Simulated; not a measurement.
**Worked energetics: Si(100)-2x1:H with two OH**

Periodic model of Si(100)-2x1:H with two OH, 5 layers (cell 7.7 x 15.3 Å; k mesh 2x1x1). Computed with PBE-D3(BJ) (plane waves to 420 eV, PAW). The slab states were run without spin polarisation. Energies are electronic; tops by NEB or saddle search, between relaxed ends that need not be the lowest states, on an unconverged cell and mesh. A partial Hessian shows a single imaginary mode at the top, within the atoms moved.

Elementary step: BCl3 exchanges a ligand with a surface O-H group and HCl forms.

Total energies of the cell in eV (only differences have meaning):

| state | energy (eV) |
|---|---|
| slab before BCl3 arrives | -26955.107 |
| free BCl3 in a box | -3398.361 |
| start | -30354.524 |
| top of the barrier | -30353.552 |
| end | -30354.456 |

Task: Work out the barrier, the reaction energy, the back barrier, the adsorption energy, whether reaction or desorption wins, the rate at 373 K and the temperature at which it reaches one per second, for an assumed prefactor of 1e13 per second.

Result: Barrier = -30353.552 - (-30354.524) = 0.97 eV. Reaction energy = -30354.456 - (-30354.524) = +0.07 eV. Back barrier = -30353.552 - (-30354.456) = 0.90 eV.
Adsorption energy = -30354.524 - (-26955.107) - (-3398.361) = -1.06 eV. Against the free BCl3 and the slab the top lies at adsorption energy + barrier = -0.08 eV (summed before rounding), about level with the separated reactants.
With equal prefactors, reaction over desorption at 373 K = exp(0.08 / 0.0321) = about 10^1.1; desorption usually has the larger prefactor, which lowers this ratio.
With an assumed prefactor of 1e13 per second, the rate at 373 K (kT = 0.0321 eV) is 1e13 x exp(-0.97 / 0.0321) = about 10^-0.1 per second, and it reaches one per second at T = 0.97 / (8.617e-5 x ln 1e13) = about 380 K. A hydrogen atom moves in this step, so zero-point energy and tunnelling, left out here, usually make it faster, above all at low temperature.
